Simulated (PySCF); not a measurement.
Compound: C5H7F.
Z-matrix (Å and degrees, PBE0-D3(BJ)/def2-SVP geometry), rows numbered from 1:
```
F 
C   1  1.3720
C   2  1.5451  1  115.93
C   3  1.5244  2   88.46  1  -121.96
C   4  1.4904  3  109.32  2    59.90
C   5  1.4965  4   61.51  3   -79.36
H   2  1.1016  1  107.90  3   127.41
H   3  1.0987  2  112.70  1   121.83
H   3  1.1014  2  114.89  1    -4.05
H   4  1.0919  3  125.59  2  -137.82
H   5  1.0956  4  120.23  6   109.88
H   5  1.0927  4  115.93  6  -105.24
H   6  1.0924  2  125.34  1   -97.59
```

Linear response at CAM-B3LYP/def2-SVPD (PySCF, frozen core in the response, non-relativistic).

Static isotropic polarisability: 54.46 au (8.07 Å³), principal values 51.1, 54.4, 57.9 au.

Task: What is the polarisability at 1064 nm and at the sodium D line?

Result: 54.79 au at 1064 nm (+0.6 %), 55.58 au at 589.3 nm (+2.1 %). The rise at 589.3 nm is 3.33 times that at 1064 nm; a pure ω² law gives 3.26. The lowest singlet lies at 163 nm, shorter than both wavelengths.

Task: What is the isotropic C6 coefficient between two such molecules, C6 = (3/π)∫α(iω)² dω?

Result: 1383 au (Eh·bohr⁶) by a ten-point quadrature over imaginary frequencies, which is 826 eV·Å⁶ or 79.7 J·nm⁶/mol.

Task: Which effective excitation energy ω̄ makes London's formula C6 = (3/4)α²ω̄ exact here?

Result: ω̄ = 4·C6/(3α²) = 0.622 Eh = 16.9 eV. A one-pole form α(ω) = α/(1 − ω²/ω̄²) fitted to the 1064 nm value gives 14.8 eV.

Task: What three-body coefficient follows from the one-pole estimate C9 = (3/4)·α·C6?

Result: 56500 au. This is an estimate from the two numbers above, not a computed integral.

Task: How anisotropic is the static polarisability, by Δα² = ½[(α1 − α2)² + (α2 − α3)² + (α3 − α1)²]?

Result: Δα = 5.8 au, or 0.11 of the isotropic value.

Task: What n − 1 at the D line would an ideal gas of it have at 273.15 K and 1 atm (2.6868 × 10¹⁹ cm⁻³), by n − 1 = 2π·N·α′?

Result: 13.90 × 10⁻⁴, a formal value whether or not that pressure can be reached.

Task: What molar refraction at the D line follows from R = (4π/3)·N_A·α′, with α′ the polarisability volume?

Result: α′ = 8.24 Å³ gives R = 20.78 cm³/mol, for isolated, non-vibrating species.

Task: What does −C6/R⁶ come to at R = 8 Å between centres?

Result: -300 J/mol. This is the leading, orientation-averaged term; C8 and higher terms are left out.

Timing: the TDDFT CAM-B3LYP/def2-SVPD run behind this (13 atoms in its input) took 20 s of wall time on one thread of Intel Xeon 6975P-C, with a peak memory of 0.82 GiB. The host was shared with other jobs, which can slow a run.
